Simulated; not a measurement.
F$_{2}$, triplet, at the geometry of the source list (a higher spin typed on purpose: for a closed-shell molecule this is an excited state). Base run: HF/6-31G.

The program was given this input:
Input:
```yaml
crystal:
  periodic: [false, false, false]
  atoms:
    - {symbol: F, position_ang: [0.70100000, 0.00000000, 0.00000000]}
    - {symbol: F, position_ang: [-0.70100000, 0.00000000, 0.00000000]}
basis:
  gaussian:
    orbitals: 6-31G
hamiltonian:
  xc: hf
magnetization: {spin_polarized: true, initial_magnetization: 2}
```

Each row names what was changed in the base input (with any setting that the change needs).

| change | ΔE vs base (mEh) | outcome |
|---|---|---|
| base | 0.000 | converged |
| point_charge = charge:0.5 position_ang:-1.2427, 2.4049, 2.5238 | -1.742 | converged |
| fitting.mean_field = cc-pVTZ-JKFIT | 0.027 | converged |
| forces = on | 0.000 | converged |
| lower_state_search = full | 0.000 | converged |
| nuclear_model = gaussian | 0.044 | converged |
| lower_state_search = light | 0.000 | converged |
| fitting.mean_field = def2-universal-JKFIT | 0.072 | converged |
| point_charge = charge:-1.0 position_ang:-1.1249, -0.7561, -3.4439 | -5.192 | converged |
| point_charge = charge:1.0 position_ang:-3.3436, 0.8747, 1.3239 | -10.227 | converged |
| lower_state_search = off | 16.016 | another SCF solution |

A guess, shift, damping, solver or small numerical setting can't move a converged solution much, so rows marked as another SCF solution ended in a different state.
